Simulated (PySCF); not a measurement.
Lewis adducts of Ga(CH3)3. Gas-phase values, no solvent. One relaxed conformer stands for each flexible species; it need not be the lowest. Strings in code marks are SMILES.

Calculation: PBE-D3(BJ)/def2-TZVP // PBE0-D3(BJ)/def2-SVP (PySCF 2.14.0). All candidates: neutral, multiplicity 1. Excitations are Tamm–Dancoff values on a coarser integration grid. The basis has no diffuse functions, so Rydberg states are missing or too high.

```
Item                   Result
-------------------  --------
HOMO–LUMO gap         8.07 eV
LUMO                 -0.93 eV
S1 excitation (TDA)   8.07 eV
```

Which member has these values?
(A) `CC#N`
(B) [Ga(CH3)3(H2O)]
(C) `c1ccncc1`
(D) `C#N`

D, `C#N`. The others give `c1ccncc1`: 4.05 eV, -1.78 eV, 4.37 eV; [Ga(CH3)3(H2O)]: 4.67 eV, -1.05 eV, 4.71 eV; `CC#N`: 7.80 eV, -0.27 eV, 7.80 eV
